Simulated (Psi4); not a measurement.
**TPSS/def2-TZVPPD (density fitting, sweep point 5) run of SiHClO (SMILES O[Si]Cl)**

Aim: the vertical singlet–triplet gap of SiHClO at TPSS/def2-TZVPPD (density fitting, sweep point 5), from 2 runs. The job is set up through a Python script.

The results are computed with Psi4 1.11.

## (1) Starting point

The species is SiHClO (4 atoms), meant as a singlet with charge 0. SMILES: `O[Si]Cl`. The coordinates come from a PBE0-D4/def2-TZVP relaxation.

Bond lengths: O1–Si2 1.637 Å, Si2–Cl3 2.110 Å, O1–H4 0.963 Å. Angles: O1–Si2–Cl3 101.3°, Si2–O1–H4 120.4°.

## (2) The energy at TPSS/def2-TZVPPD (density fitting, sweep point 5)

job.py

```python
import psi4

psi4.set_memory('1600 MB')
psi4.set_num_threads(1)
psi4.core.set_output_file('run.log', False)

mol = psi4.geometry("""
O     -0.911800     0.450200    -0.308700
Si    -0.434200    -0.789700     0.647000
Cl     1.662300    -0.701000     0.421400
H     -0.260800     0.980400    -0.780000
symmetry c1
""")

psi4.set_options({
    'puream': True,
    'scf_type': 'df',
    'dft_radial_points': 99,
    'dft_spherical_points': 590,
})

energy_value = psi4.energy('tpss/def2-TZVPPD', molecule=mol)
print(f'total energy {energy_value:.8f} hartree = {energy_value * 27.211386:.5f} eV')
for k, v in sorted(psi4.core.scalar_variables().items()):
    print(f'{k:45s} {v:18.10f}')
```

Started as:

```console
$ python job.py
```

run.log:

```text
[...]
  Running in c1 symmetry.
[...]
  Nuclear repulsion =  131.427828239508216
[...]
  Multiplicity = 1
[...]
  Nalpha       = 20
  Nbeta        = 20
[...]
    Number of basis functions: 156
[...]
   @DF-RKS iter   1:  -825.42814622695710   -1.34255e-01   5.74879e-03 DIIS/ADIIS
[...]
   @DF-RKS iter   9:  -825.69364979980560   -1.62052e-07   8.30144e-07 DIIS
[...]
    Orbital Energies [Eh]
    ---------------------
    Doubly Occupied:
       1A   -100.987095     2A    -65.729304     3A    -18.922591
       4A     -9.238911     5A     -7.013883     6A     -7.010995
       7A     -7.009549     8A     -5.157711     9A     -3.535223
      10A     -3.532851    11A     -3.527866    12A     -0.972592
      13A     -0.765655    14A     -0.533737    15A     -0.423159
      16A     -0.350062    17A     -0.346442    18A     -0.303966
      19A     -0.296399    20A     -0.246191
[...]
  @DF-RKS Final Energy:  -825.69364979980560
   => Energetics <=
    Nuclear Repulsion Energy =            131.4278282395082158
    One-Electron Energy =               -1402.7955487547287703
    Two-Electron Energy =                 503.8744983642367288
    DFT Exchange-Correlation Energy =     -58.2004276488218082
    Empirical Dispersion Energy =           0.0000000000000000
    VV10 Nonlocal Energy =                  0.0000000000000000
    Total Energy =                       -825.6936497998055984
[...]
 Multipole Moments:
 ------------------------------------------------------------------------------------
     Multipole            Electronic (a.u.)      Nuclear  (a.u.)        Total (a.u.)
 ------------------------------------------------------------------------------------
 L = 1.  Multiply by 2.5417464519 to convert [e a0] to [Debye]
 Dipole X            :          1.7303210           -1.7990066           -0.0686855
 Dipole Y            :         -1.2748844            1.5691346            0.2942502
 Dipole Z            :          0.8910752           -1.1208639           -0.2297887
 Magnitude           :                                                    0.3796100
[...]
```

Standard output:

```text
total energy -825.69364980 hartree = -22468.26862 eV
CURRENT ENERGY                                   -825.6936497998
CURRENT REFERENCE ENERGY                         -825.6936497998
DD SOLVATION ENERGY                                 0.0000000000
DFT FUNCTIONAL TOTAL ENERGY                      -825.6936497998
DFT TOTAL ENERGY                                 -825.6936497998
DFT VV10 ENERGY                                     0.0000000000
DFT XC ENERGY                                     -58.2004276488
GRID ELECTRONS ALPHA                               19.9999995704
GRID ELECTRONS BETA                                19.9999995704
GRID ELECTRONS TOTAL                               39.9999991407
NUCLEAR REPULSION ENERGY                          131.4278282395
ONE-ELECTRON ENERGY                             -1402.7955487547
PCM POLARIZATION ENERGY                             0.0000000000
PE ENERGY                                           0.0000000000
SCF ITERATION ENERGY                             -825.6936497998
SCF ITERATIONS                                      9.0000000000
SCF TOTAL ENERGY                                 -825.6936497998
TWO-ELECTRON ENERGY                               503.8744983642
XC GRID RADIAL POINTS                              99.0000000000
XC GRID SPHERICAL POINTS                          590.0000000000
XC GRID TOTAL POINTS                           226438.0000000000
```

It took 19 s on 1 thread of Intel Xeon 6975P-C (Granite Rapids), shared host; peak memory 1.3 GiB.

## (3) The triplet, same level

run.py

```python
import psi4

psi4.set_memory('1600 MB')
psi4.set_num_threads(1)
psi4.set_output_file('psi4.out', False)

geom = psi4.geometry("""
0 3
O     -0.911800     0.450200    -0.308700
Si    -0.434200    -0.789700     0.647000
Cl     1.662300    -0.701000     0.421400
H     -0.260800     0.980400    -0.780000
symmetry c1
""")

psi4.set_options({
    'basis': 'def2-TZVPPD',
    'reference': 'uks',
    'puream': True,
    'scf_type': 'df',
    'dft_radial_points': 99,
    'dft_spherical_points': 590,
    'maxiter': 150,
})

E, wfn = psi4.energy("tpss", molecule=geom, return_wfn=True)
print('E =', round(E, 9))
```

Started as:

```console
$ python run.py
```

psi4.out:

```text
[...]
  Running in c1 symmetry.
[...]
  Nuclear repulsion =  131.427828239508216
[...]
  Multiplicity = 3
[...]
  Nalpha       = 21
  Nbeta        = 19
[...]
    Number of basis functions: 156
[...]
   @DF-UKS iter   1:  -825.31638048723801   -2.24896e-02   5.76762e-03 DIIS/ADIIS
[...]
   @DF-UKS iter  11:  -825.59118259599973   -1.22027e-08   2.79922e-07 DIIS
[...]
   @S^2 Observed:                2.002534914E+00
[...]
    Orbital Energies [Eh]
    ---------------------
    Alpha Occupied:
       1A   -101.002274     2A    -65.748428     3A    -18.912955
       4A     -9.252498     5A     -7.030879     6A     -7.022975
       7A     -7.022687     8A     -5.177310     9A     -3.554523
      10A     -3.551685    11A     -3.551282    12A     -0.967285
      13A     -0.777032    14A     -0.538124    15A     -0.434262
      16A     -0.354283    17A     -0.345221    18A     -0.307006
      19A     -0.306690    20A     -0.292089    21A     -0.143608
    Alpha Virtual:
      22A     -0.050961    23A     -0.022903    24A      0.004291
      25A      0.020997    26A      0.037663    27A      0.038958
[...]
  @DF-UKS Final Energy:  -825.59118259599973
   => Energetics <=
    Nuclear Repulsion Energy =            131.4278282395082158
    One-Electron Energy =               -1402.3834932032445977
    Two-Electron Energy =                 503.5863424897620462
    DFT Exchange-Correlation Energy =     -58.2218601220253831
    Empirical Dispersion Energy =           0.0000000000000000
    VV10 Nonlocal Energy =                  0.0000000000000000
    Total Energy =                       -825.5911825959997259
[...]
 Multipole Moments:
 ------------------------------------------------------------------------------------
     Multipole            Electronic (a.u.)      Nuclear  (a.u.)        Total (a.u.)
 ------------------------------------------------------------------------------------
 L = 1.  Multiply by 2.5417464519 to convert [e a0] to [Debye]
 Dipole X            :          1.6839688           -1.7990066           -0.1150378
 Dipole Y            :         -1.4323753            1.5691346            0.1367593
 Dipole Z            :          1.0202747           -1.1208639           -0.1005892
 Magnitude           :                                                    0.2050731
[...]
```

Standard output:

```text
E = -825.591182596
```

Run time: 35 s. Hardware: 1 thread of Intel Xeon 6975P-C (Granite Rapids), shared host; peak memory 1.3 GiB.

## (4) Outcome

Level: TPSS/def2-TZVPPD (density fitting, sweep point 5).

```
                                        quantity          value
                           singlet: total energy  -825.69365 Eh
                          singlet: dipole moment         0.96 D
                            singlet: HOMO energy       -6.70 eV
                            singlet: LUMO energy       -2.85 eV
                          singlet: HOMO–LUMO gap        3.85 eV
                           triplet: total energy  -825.59118 Eh
                          triplet: dipole moment         0.52 D
     triplet: HOMO energy (highest over α and β)       -3.91 eV
                                   triplet: ⟨S²⟩          2.003
vertical energy of the triplet above the singlet       2.788 eV
```

At this shape the triplet lies 2.79 eV (64 kcal/mol) above the singlet.
